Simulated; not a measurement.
A made-up structure of C2H2S2, singlet:

```json
{"atom": "C1", "x (Å)": "1.3767", "y (Å)": "0.4799", "z (Å)": "-0.0266"}
{"atom": "C2", "x (Å)": "0.6378", "y (Å)": "-0.1830", "z (Å)": "0.2836"}
{"atom": "S3", "x (Å)": "-0.3405", "y (Å)": "-1.1451", "z (Å)": "0.8159"}
{"atom": "S4", "x (Å)": "-1.5698", "y (Å)": "-0.6914", "z (Å)": "-0.6998"}
{"atom": "H5", "x (Å)": "2.0278", "y (Å)": "1.0646", "z (Å)": "-0.3100"}
{"atom": "H6", "x (Å)": "-2.1321", "y (Å)": "0.4750", "z (Å)": "-0.0632"}
```

It is relaxed with PBE-D4/def2-SVP and then PBE0-D4/def2-TZVP. Atoms count as bonded within 1.22 times the sum of their covalent radii (H–H: 0.88 Å). The end point is not checked to be a true minimum.

(1) Does its bonding change? (A judgement: the text doesn't fix the answer.)

Results:

(1) By the calculation: No: no bond forms or breaks.

Where it ends: The first stage lowers the energy by 4.92 eV in 11 steps. It ends as C₂H₂S₂ (C#CSS):
C1  (1.705, 0.574, -0.015)
C2  (0.759, -0.117, 0.267)
S3  (-0.499, -1.113, 0.754)
S4  (-1.957, -0.794, -0.659)
H5  (2.538, 1.184, -0.273)
H6  (-2.546, 0.266, -0.073)
(Å)

For scale, one of the runs: PBE0-D4/def2-TZVP relaxation, 148 basis functions, launched by `dft run in.yaml --threads 2 --pin off --events-out ev --progress --plain --max-ram 4352MiB`. Hardware: 2 CPU threads of an Arm Neoverse V1, shared host. Wall time about 21 s.
